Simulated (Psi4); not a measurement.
# SiH3OF (SMILES O[SiH2]F): r2SCAN/cc-pVQZ (density fitting, sweep point 3)

Aim: the vertical ionisation energy of SiH3OF at r2SCAN/cc-pVQZ (density fitting, sweep point 3), from 2 runs. 

The results are computed with Psi4 1.11.

## Step 1: The molecule

The species is SiH3OF (6 atoms), meant as a singlet with charge 0. SMILES: `O[SiH2]F`. The coordinates come from a PBE0-D4/def2-TZVP relaxation. This is one conformer, not always the lowest.

Bond lengths: O1–Si2 1.630 Å, Si2–F3 1.596 Å, O1–H4 0.958 Å, Si2–H5 1.474 Å, Si2–H6 1.482 Å. Angles: O1–Si2–F3 111.0°, O1–Si2–H5 106.4°, O1–Si2–H6 111.7°, F3–Si2–H5 108.2°, F3–Si2–H6 106.0°, Si2–O1–H4 119.1°, H5–Si2–H6 113.7°.

## Step 2: A single-point energy at r2SCAN/cc-pVQZ (density fitting, sweep point 3)

File calc.dat:

```
memory 1600 mb

molecule m {
  0 1
  O     -0.853500    -0.209200    -0.924100
  Si     0.378300    -0.009300     0.123900
  F      0.180800    -0.922800     1.417800
  H     -1.714200     0.150200    -0.705600
  H      1.595600    -0.458500    -0.575800
  H      0.455100     1.385600     0.617600
  units angstrom
  symmetry c1
}

set {
  basis cc-pVQZ
  puream true
  scf_type df
  dft_radial_points 99
  dft_spherical_points 590
}

E, wfn = energy('r2scan', return_wfn=True)
print_variables()
```

Run with:

```console
$ psi4 -i calc.dat -o calc.out -n 1
```

calc.out:

```text
[...]
  Running in c1 symmetry.
[...]
  Nuclear repulsion =  119.528429804854525
[...]
  Multiplicity = 1
[...]
  Nalpha       = 17
  Nbeta        = 17
[...]
    Number of basis functions: 259
[...]
   @DF-RKS iter   1:  -466.24255644566648   -2.82220e-01   3.22403e-03 ADIIS/DIIS
[...]
   @DF-RKS iter   8:  -466.47308274325792   -2.72705e-07   5.76772e-07 DIIS
[...]
    Orbital Energies [Eh]
    ---------------------
    Doubly Occupied:
       1A    -65.891390     2A    -24.473982     3A    -18.969922
       4A     -5.249057     5A     -3.593083     6A     -3.591402
       7A     -3.589961     8A     -1.147844     9A     -0.988370
      10A     -0.550032    11A     -0.476671    12A     -0.418863
      13A     -0.412894    14A     -0.386048    15A     -0.349362
      16A     -0.322895    17A     -0.301411
[...]
  @DF-RKS Final Energy:  -466.47308274325792
   => Energetics <=
    Nuclear Repulsion Energy =            119.5284298048545253
    One-Electron Energy =                -884.2042819924962487
    Two-Electron Energy =                 339.3170688519581972
    DFT Exchange-Correlation Energy =     -41.1142994075744213
    Empirical Dispersion Energy =           0.0000000000000000
    VV10 Nonlocal Energy =                  0.0000000000000000
    Total Energy =                       -466.4730827432579190
[...]
 Multipole Moments:
 ------------------------------------------------------------------------------------
     Multipole            Electronic (a.u.)      Nuclear  (a.u.)        Total (a.u.)
 ------------------------------------------------------------------------------------
 L = 1.  Multiply by 2.5417464519 to convert [e a0] to [Debye]
 Dipole X            :         -0.4537447            0.1287650           -0.3249797
 Dipole Y            :         -1.9511701            2.4552553            0.5040852
 Dipole Z            :          2.2674249           -2.3910241           -0.1235992
 Magnitude           :                                                    0.6123646
[...]
```

It took 90 s on 1 thread of AMD EPYC 7R43 (Zen 3), shared host; peak memory 1.3 GiB.

## Step 3: The doublet cation

File job.dat:

```
memory 1.6 GB

molecule {
  1 2
  O     -0.853500    -0.209200    -0.924100
  Si     0.378300    -0.009300     0.123900
  F      0.180800    -0.922800     1.417800
  H     -1.714200     0.150200    -0.705600
  H      1.595600    -0.458500    -0.575800
  H      0.455100     1.385600     0.617600
  symmetry c1
}

set {
  basis cc-pVQZ
  reference uks
  puream true
  scf_type df
  dft_radial_points 99
  dft_spherical_points 590
  maxiter 150
}

energy_value, wavefunction = energy("r2scan", return_wfn=True)
print_variables()
```

Run with:

```console
$ psi4 -n 1 job.dat job.out
```

job.out:

```text
[...]
  Running in c1 symmetry.
[...]
  Nuclear repulsion =  119.528429804854525
[...]
  Multiplicity = 2
[...]
  Nalpha       = 17
  Nbeta        = 16
[...]
    Number of basis functions: 259
[...]
   @DF-UKS iter   1:  -465.83938937179084    1.20947e-01   2.99349e-03 ADIIS/DIIS
[...]
   @DF-UKS iter  12:  -466.04531516649718   -8.10159e-08   7.08951e-07 DIIS
[...]
   @S^2 Observed:                7.605177710E-01
[...]
    Orbital Energies [Eh]
    ---------------------
    Alpha Occupied:
       1A    -66.183438     2A    -24.739339     3A    -19.272759
       4A     -5.541027     5A     -3.885088     6A     -3.883435
       7A     -3.882163     8A     -1.405111     9A     -1.278315
      10A     -0.830632    11A     -0.755055    12A     -0.696591
      13A     -0.679586    14A     -0.652763    15A     -0.631077
      16A     -0.611851    17A     -0.601328
    Alpha Virtual:
      18A     -0.234740    19A     -0.230855    20A     -0.186004
      21A     -0.151913    22A     -0.127829    23A     -0.064899
      24A     -0.055767    25A     -0.043142    26A     -0.012429
[...]
  @DF-UKS Final Energy:  -466.04531516649718
   => Energetics <=
    Nuclear Repulsion Energy =            119.5284298048545253
    One-Electron Energy =                -874.7420105524743121
    Two-Electron Energy =                 329.9139563414595386
    DFT Exchange-Correlation Energy =     -40.7456907603369771
    Empirical Dispersion Energy =           0.0000000000000000
    VV10 Nonlocal Energy =                  0.0000000000000000
    Total Energy =                       -466.0453151664971756
[...]
 Multipole Moments:
 ------------------------------------------------------------------------------------
     Multipole            Electronic (a.u.)      Nuclear  (a.u.)        Total (a.u.)
 ------------------------------------------------------------------------------------
 L = 1.  Multiply by 2.5417464519 to convert [e a0] to [Debye]
 Dipole X            :         -0.0536425            0.1287650            0.0751225
 Dipole Y            :         -1.1595531            2.4552553            1.2957022
 Dipole Z            :          1.8450918           -2.3910241           -0.5459323
 Magnitude           :                                                    1.4080233
[...]
```

Wall time 3.3 min (1 thread of AMD EPYC 7R43 (Zen 3), shared host); peak memory 1.3 GiB.

## Step 4: Results

Level: r2SCAN/cc-pVQZ (density fitting, sweep point 3).

| quantity | value |
| --- | --- |
| singlet SiH3OF: total energy | -466.47308 Eh |
| singlet SiH3OF: dipole moment | 1.56 D |
| singlet SiH3OF: HOMO energy | -8.20 eV |
| singlet SiH3OF: LUMO energy | -0.03 eV |
| singlet SiH3OF: HOMO–LUMO gap | 8.17 eV |
| doublet cation: total energy | -466.04532 Eh |
| doublet cation: HOMO energy (highest over α and β) | -15.84 eV |
| doublet cation: LUMO energy (lowest over α and β) | -15.04 eV |
| doublet cation: ⟨S²⟩ | 0.761 |
| vertical ionisation energy (to the doublet cation) | 11.640 eV |

What this shows: The vertical ionisation energy comes to 11.64 eV (268 kcal/mol). The negative HOMO energy of the first species, 8.20 eV, lies 3.44 eV below that difference.
